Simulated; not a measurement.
**Volume per atom (Å³) in related cells**

A. NiO (64-atom rock-salt supercell, slightly distorted, P1), up and down moments mixed in a pattern that is not the ground state's antiferromagnetic order
B. NiO (rock salt, Fm-3m), parallel moments

Plane-wave PAW calculations with the program, its PAW set soft_1. Each column's cells are at rest at that level. No structure search was made; lower ones may exist. The d electrons get no Hubbard U. Larger cells are relaxed from a start prepared with the learned potential CHGNet, on a coarser mesh till forces fall under 0.03 eV/Å, which some starts already meet.

```csv
system,PBE
A,9.31
B,9.38
```

With PBE the value of B slightly exceeds that of A.
